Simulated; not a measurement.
System: N-dimethylboranyl-N-methylethanamine, C5H14BN, charge 0, multiplicity 1. SMILES: CCN(C)B(C)C
Structure (B3LYP-D3(BJ)/def2-TZVP minimum search):
```
N
B 1 1.4064
C 1 1.4548 2 123.59
H 3 1.0854 1 110.79 2 -3.06
H 3 1.0943 4 107.84 1 121.84
H 3 1.0955 4 108.40 5 116.19
C 1 1.4626 2 123.83 3 -177.92
H 7 1.0882 1 109.19 2 -29.79
H 7 1.0946 8 106.42 1 116.69
C 7 1.5263 8 109.70 9 118.64
H 10 1.0911 7 110.36 8 59.85
H 10 1.0914 11 108.00 7 -122.04
H 10 1.0922 11 108.35 12 -116.57
C 2 1.5836 1 121.88 3 177.09
H 14 1.0898 2 116.92 1 -7.98
H 14 1.0950 15 107.50 8 149.91
H 14 1.0963 15 107.56 16 112.88
C 2 1.5896 1 120.50 3 -2.61
H 18 1.0915 2 111.73 1 -172.07
H 18 1.0938 19 107.36 2 -124.46
H 18 1.0958 19 106.75 20 -113.66
```
Charge 0, spin multiplicity 1.


Quantity: enthalpy of formation at 298 K (from the atomisation energy, B3LYP-D3(BJ)/def2-TZVP harmonic zero-point and thermal terms from the program, and the atoms' enthalpies of formation in the G2/97 table, which holds older values for B and Si; no spin-orbit terms, and no core term in the frozen-core levels), in kcal/mol. Valence correlation only, unless marked. Open shells are spin-unrestricted. No spin-orbit coupling. No relativistic terms. The coupled-cluster limit lacks core correlation, which all-electron functionals hold. CBS marks a two-point X^-3 extrapolation of the correlation energy; Hartree-Fock from the larger set. [CCSD(T)-MP2]/basis is that difference in the basis named.

| level | program | enthalpy of formation at 298 K (kcal/mol) | minus last row |
|---|---|---|---|
| BLYP/def2-TZVPD | unnamed code | -21.1 | 26.7 |
| revPBE/def2-TZVPD | unnamed code | -9.5 | 38.3 |
| PBE0/STO-3G | unnamed code | -465.3 | -417.5 |
| PBE0/def2-TZVP | unnamed code | -53.1 | -5.3 |
| PBE0/def2-QZVPP | unnamed code | -55.8 | -8.0 |
| RPA@PBE/cc-pVTZ | unnamed code | 66.5 | 114.3 |
| RI-MP2/CBS(aug-cc-pVTZ,aug-cc-pVQZ)+[CCSD(T)-MP2]/aug-cc-pVTZ | unnamed code | -47.8 | 0.0 |
